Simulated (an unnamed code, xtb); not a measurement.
Protons, H atoms and electrons added to or taken from CC#N. Gas-phase values, no solvent. Strings in code marks are SMILES.

Quantity: gas-phase deprotonation enthalpy at 298 K, in eV. Thermal and zero-point terms are GFN2-xTB rigid-rotor harmonic values (xtb).

Case: proton removed from C1: `[CH2-]C#N`. The other species in the difference include `N#CC` (neutral, multiplicity 1). Geometry of `[CH2-]C#N` (charge -1, multiplicity 1, Å):

```xyz
5

C     -0.5905     0.0279    -0.0990
C      0.7983     0.0035    -0.1372
N      1.9895    -0.0027    -0.1059
H     -1.0825     0.8604    -0.6135
H     -1.1027    -0.9348    -0.2030
```

Question: Predict the gas-phase deprotonation enthalpy at 298 K from frozen-core CCSD(T)/aug-cc-pVTZ // PBE-D3(BJ)/def2-TZVPD (unnamed code).

Answer: 16.27 eV.
